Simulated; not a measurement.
# CH5FSi: molecular dynamics, part 2 of 2

Purpose: to follow the molecule's vibrations and see whether its bonds hold. The start is relaxed first. Runs: 150 steps of 0.5 fs under a Langevin thermostat, set from 300 K to 75 K by a schedule; 150 steps of 0.5 fs at constant energy, with velocities drawn for 2000 K. SMILES of the start: C[SiH2]F.

RKS B3LYP/def2-SVP.

## 7. Run 2

150 steps of 0.5 fs at constant energy, with velocities drawn for 2000 K, from the relaxed start. H is given a mass of 2.014 u.

Contents of input.yaml:

```yaml
crystal:
  periodic: [false, false, false]
  atoms:
    - { symbol: Si, position_ang: [0.007634, 0.00447, -0.020023] }
    - { symbol: F, position_ang: [-0.262632, -0.181012, 1.580276] }
    - { symbol: H, position_ang: [1.479368, 0.126094, -0.214102] }
    - { symbol: C, position_ang: [-0.883325, 1.532566, -0.622741] }
    - { symbol: H, position_ang: [-1.97111, 1.445304, -0.470907] }
    - { symbol: H, position_ang: [-0.532259, 2.432047, -0.091967] }
    - { symbol: H, position_ang: [-0.700387, 1.680098, -1.700581] }
    - { symbol: H, position_ang: [-0.49519, -1.219667, -0.703555] }
basis:
  gaussian: { orbitals: def2-SVP }
hamiltonian:
  xc: b3lyp
md:
  timestep: 0.5
  n_steps: 150
  ensemble: nve
  temperature: 2000.0
  initial_velocities: maxwell_boltzmann
  seed: 431095
  masses: [{ species: H, mass: 2.014 }]
```

On the command line:

```bash
> dft run input.yaml --threads 1 --pin off --max-ram 2048MiB --backend cpu --events-out ev --progress --plain --runs-dir out
```

Log, cut to the lines that bear on the results:

```text
Warning: RAYON_NUM_THREADS=1 ignored (pool sized by the plan → 1); use --threads N
[...]
Functional definition: B3LYP
[...]
744 factors; integrals over basis functions are off by at most 4.0e-4 eV
[...]
mean field -11709.95534213 eV, -430.3329215305 hartree, gradient 2.7e-5 eV, S^2 0.000000; 0 other end points of the search recorded, 0 dependent functions left out
[...]
reference -11709.95555879 eV, -430.3329294925 hartree; 17, 17 occupied and 54, 54 virtual orbitals, 744 factors
md step     0: t =     0.00 fs  T =  2000.0 K  F+E_penalty+E_count = -11709.95534213 eV  E_kin = 1.551120 eV  conserved = -11708.40422214 eV  (22 SCF iters)
[...]
md step    19: t =     9.50 fs  T =   374.5 K  F+E_penalty+E_count = -11708.69232882 eV  E_kin = 0.290461 eV  conserved = -11708.40186800 eV  (24 SCF iters)
[...]
md step    38: t =    19.00 fs  T =  1061.3 K  F+E_penalty+E_count = -11709.22543200 eV  E_kin = 0.823135 eV  conserved = -11708.40229687 eV  (23 SCF iters)
[...]
md step    57: t =    28.50 fs  T =  1272.3 K  F+E_penalty+E_count = -11709.38994073 eV  E_kin = 0.986715 eV  conserved = -11708.40322543 eV  (24 SCF iters)
[...]
md step    74: t =    37.00 fs  T =   859.7 K  F+E_penalty+E_count = -11709.06968955 eV  E_kin = 0.666725 eV  conserved = -11708.40296480 eV  (22 SCF iters)
md step    75: t =    37.50 fs  T =   846.8 K  F+E_penalty+E_count = -11709.05963318 eV  E_kin = 0.656721 eV  conserved = -11708.40291267 eV  (22 SCF iters)
```

## 8. The log goes on: dynamics from the start

The log, continued, cut to the lines that bear on the results:

```text
md step    76: t =    38.00 fs  T =   825.7 K  F+E_penalty+E_count = -11709.04320380 eV  E_kin = 0.640397 eV  conserved = -11708.40280708 eV  (23 SCF iters)
[...]
md step    94: t =    47.00 fs  T =  1101.3 K  F+E_penalty+E_count = -11709.25630761 eV  E_kin = 0.854146 eV  conserved = -11708.40216122 eV  (24 SCF iters)
[...]
md step   112: t =    56.00 fs  T =   850.6 K  F+E_penalty+E_count = -11709.06146377 eV  E_kin = 0.659699 eV  conserved = -11708.40176451 eV  (23 SCF iters)
[...]
md step   130: t =    65.00 fs  T =  1056.5 K  F+E_penalty+E_count = -11709.22248231 eV  E_kin = 0.819383 eV  conserved = -11708.40309884 eV  (24 SCF iters)
[...]
md step   148: t =    74.00 fs  T =  1031.0 K  F+E_penalty+E_count = -11709.20282652 eV  E_kin = 0.799602 eV  conserved = -11708.40322481 eV  (24 SCF iters)
[...]
md step   150: t =    75.00 fs  T =   991.6 K  F+E_penalty+E_count = -11709.17181078 eV  E_kin = 0.769026 eV  conserved = -11708.40278467 eV  (24 SCF iters)
Total energy: -11709.17203242 eV, -430.3041354295 hartree
Atom 0 at    -0.040514     0.013017    -0.059866 Å, force     2.403339    -3.263427     1.732510 eV/Å
Atom 1 at    -0.182110    -0.092666     1.611854 Å, force    -0.943303    -0.139153    -1.103010 eV/Å
Atom 2 at     1.517591    -0.146906     0.091994 Å, force    -1.017949     0.583608    -1.038916 eV/Å
Atom 3 at    -0.881684     1.464442    -0.633444 Å, force    -1.120976     1.465206     2.239844 eV/Å
Atom 4 at    -1.960776     1.341293    -0.610630 Å, force    -0.580154    -0.553600    -0.389746 eV/Å
Atom 5 at    -0.791736     2.214296     0.203631 Å, force     0.585166     0.124009    -1.104631 eV/Å
Atom 6 at    -0.569026     1.718615    -1.609914 Å, force     0.490992     1.010053    -1.326429 eV/Å
Atom 7 at    -0.513568    -1.209709    -0.934638 Å, force     0.182884     0.773305     0.990377 eV/Å
Dipole moment:    -0.178606     0.263952    -0.402552 e Å
```

Run time: 7.5 min. Hardware: 1 thread of Arm Neoverse N1, shared host; peak memory 0.12 GiB.

## 9. Frames and traces

The trajectory, every 6 steps (energies from step 0):

| time (fs) | T (K) | potential energy change (meV/atom) | total energy change (meV/atom) |
| --- | --- | --- | --- |
| 0.0 | 2000 | 0.0 | 0.00 |
| 3.0 | 1530 | 45.8 | 0.24 |
| 6.0 | 968 | 100.3 | 0.21 |
| 9.0 | 450 | 150.5 | 0.27 |
| 12.0 | 281 | 167.0 | 0.36 |
| 15.0 | 713 | 124.9 | 0.13 |
| 18.0 | 947 | 102.4 | 0.27 |
| 21.0 | 1299 | 68.1 | 0.15 |
| 24.0 | 1351 | 63.1 | 0.18 |
| 27.0 | 1246 | 73.3 | 0.26 |
| 30.0 | 1191 | 78.6 | 0.10 |
| 33.0 | 817 | 115.1 | 0.33 |
| 36.0 | 858 | 110.9 | 0.17 |
| 39.0 | 769 | 119.5 | 0.22 |
| 42.0 | 783 | 118.3 | 0.29 |
| 45.0 | 1067 | 90.5 | 0.14 |
| 48.0 | 1139 | 83.7 | 0.25 |
| 51.0 | 1231 | 74.6 | 0.13 |
| 54.0 | 958 | 101.3 | 0.26 |
| 57.0 | 881 | 108.7 | 0.25 |
| 60.0 | 919 | 105.0 | 0.15 |
| 63.0 | 837 | 113.0 | 0.32 |
| 66.0 | 1129 | 84.6 | 0.10 |
| 69.0 | 997 | 97.5 | 0.25 |
| 72.0 | 977 | 99.4 | 0.22 |
| 75.0 | 992 | 97.9 | 0.18 |

time (fs), T (K) and a bar:
```
      0.0       2000 ##############################
      3.5       1420 ####################
      6.5        884 ##########
     10.0        311 
     13.0        410 ##
     16.5        834 #########
     19.5       1126 ##############
     23.0       1382 ###################
     26.0       1251 #################
     29.5       1237 ################
     32.5        853 ##########
     36.0        858 ##########
     39.0        769 ########
     42.5        835 #########
     45.5       1082 ##############
     49.0       1197 ################
     52.0       1169 ###############
     55.5        856 ##########
     58.5        950 ###########
     62.0        804 #########
     65.0       1057 #############
     68.5       1036 #############
     71.5        954 ###########
     75.0        992 ############
```

## 10. Positions and forces

Extended XYZ, with forces in eV/Å:

```xyz
8
time_fs=9.5 T=375 dE=1.2630
Si   -0.023   -0.069    0.008    1.189    2.909   -3.621
F    -0.227   -0.127    1.560   -0.949   -0.935    2.318
H     1.357    0.578   -0.057    0.222   -1.540   -0.218
C    -0.806    1.496   -0.654   -2.639    0.472   -0.718
H    -1.900    1.476   -0.396   -0.019   -0.553   -0.721
H    -0.645    2.305    0.035    1.250    1.105    0.245
H    -0.763    1.839   -1.767    0.319   -0.708    1.787
H    -0.632   -1.010   -1.002    0.627   -0.750    0.929
8
time_fs=19.0 T=1061 dE=0.7299
Si   -0.025   -0.059   -0.049    0.490    2.005    0.772
F    -0.229   -0.111    1.614   -0.546   -0.738   -1.249
H     1.371    0.454   -0.006    0.471   -0.972   -0.542
C    -0.864    1.504   -0.633    0.795    0.798    2.684
H    -1.932    1.347   -0.534   -0.748    0.512    0.262
H    -0.417    2.331    0.077   -1.289   -1.262   -1.059
H    -0.669    1.849   -1.615    0.438    0.140   -1.569
H    -0.547   -1.122   -0.964    0.389   -0.483    0.700
8
time_fs=28.0 T=1267 dE=0.5695
Si   -0.010    0.000   -0.089    0.805   -1.877    3.277
F    -0.253   -0.124    1.627    0.132    0.098   -2.307
H     1.519   -0.035   -0.152   -0.628    0.624   -0.323
C    -0.924    1.527   -0.567    0.246   -1.360   -2.848
H    -2.033    1.400   -0.612    0.655    0.492    0.401
H    -0.457    2.270    0.018   -0.141    1.477    1.372
H    -0.527    1.770   -1.599   -0.659   -0.162    0.473
H    -0.322   -1.381   -0.651   -0.411    0.709   -0.045
8
time_fs=37.5 T=847 dE=0.8957
Si    0.025    0.014   -0.044   -0.054   -2.260    0.748
F    -0.273   -0.136    1.553    0.463    0.538    0.621
H     1.486   -0.290   -0.418   -0.295    1.498    0.291
C    -0.936    1.526   -0.578    0.531    0.716   -1.033
H    -2.051    1.599   -0.569    0.497   -0.942   -0.275
H    -0.709    2.365    0.130    0.591   -0.321   -0.612
H    -0.519    1.697   -1.632   -0.742    0.527    1.100
H    -0.259   -1.424   -0.356   -0.990    0.244   -0.841
8
time_fs=47.0 T=1101 dE=0.6990
Si    0.055   -0.033    0.014   -1.745    0.378   -4.517
F    -0.276   -0.126    1.515    0.202    0.201    4.130
H     1.393    0.005   -0.598    0.634    0.114    0.603
C    -0.909    1.541   -0.619    0.190    0.052    3.153
H    -1.990    1.458   -0.609   -0.643   -0.628    0.006
H    -0.780    2.431    0.104    0.360   -1.068   -0.820
H    -0.656    1.866   -1.578    0.824    0.649   -2.057
H    -0.562   -1.351   -0.385    0.178    0.302   -0.498
8
time_fs=56.0 T=851 dE=0.8939
Si    0.039   -0.066   -0.030   -0.777    2.190   -0.557
F    -0.265   -0.107    1.614    0.775   -0.159   -1.153
H     1.475    0.330   -0.523   -0.680   -1.261    0.868
C    -0.883    1.544   -0.613   -0.667   -1.695   -2.627
H    -1.946    1.132   -0.653    0.698    1.300    0.361
H    -0.677    2.369    0.015   -0.309    1.012    1.613
H    -0.684    2.060   -1.648   -0.043   -1.549    1.279
H    -0.806   -1.202   -0.606    1.003    0.162    0.216
8
time_fs=65.5 T=1101 dE=0.6985
Si   -0.001   -0.039   -0.092   -0.452    1.289    3.565
F    -0.225   -0.094    1.681    0.088   -0.281   -3.281
H     1.417    0.226   -0.145    0.971   -0.632   -0.374
C    -0.860    1.494   -0.640   -0.336    0.755    1.100
H    -1.898    1.149   -0.590   -0.505    0.445   -0.233
H    -0.733    2.282    0.164   -0.061   -0.473   -0.855
H    -0.639    1.899   -1.640    0.044   -0.088    0.074
H    -0.737   -1.067   -0.811    0.250   -1.015    0.004
8
time_fs=75.0 T=992 dE=0.7835
Si   -0.041    0.013   -0.060    2.403   -3.263    1.732
F    -0.182   -0.093    1.612   -0.943   -0.139   -1.103
H     1.518   -0.147    0.092   -1.018    0.584   -1.039
C    -0.882    1.464   -0.633   -1.121    1.465    2.240
H    -1.961    1.341   -0.611   -0.580   -0.554   -0.390
H    -0.792    2.214    0.204    0.585    0.124   -1.105
H    -0.569    1.719   -1.610    0.491    1.010   -1.326
H    -0.514   -1.210   -0.935    0.183    0.773    0.990
```

Reading of run 2. The temperature starts at 2000 K and averages 976 K in the second half, where it ranges from 712 to 1242 K; a mean near half the start is what vibrations about a minimum give, since they share energy equally between motion and strain. The total energy strays from its start by at most 0.38 meV/atom, 0.4 % of the mean kinetic energy, which is good for a step of 0.5 fs. The bonds all hold.

## 11. Outcome

What follows sums up all 2 parts.

| quantity | value |
| --- | --- |
| relaxation of the start | 6 moves, 0.117 eV lower |
| run 1: length | 150 steps of 0.5 fs |
| run 1: temperature, first and last step | 262 and 111 K |
| run 1: temperature, second half | mean 145 K, from 89 to 210 K |
| run 1: potential energy, second half | +15 meV/atom from this run's first step |
| run 1: bonds formed or broken | 0 |
| run 2: length | 150 steps of 0.5 fs |
| run 2: temperature, first and last step | 2000 and 992 K |
| run 2: temperature, second half | mean 976 K, from 712 to 1242 K |
| run 2: potential energy, second half | +100 meV/atom from this run's first step |
| run 2: largest change of the total energy | 0.38 meV/atom |
| run 2: bonds formed or broken | 0 |

What this shows: Mean temperatures of the second halves: 145 K, 976 K. No bond formed or broke in any run. 75 fs on 8 atoms is far too short and small for converged averages. The nuclei move classically, without zero-point motion, which matters most for hydrogen.
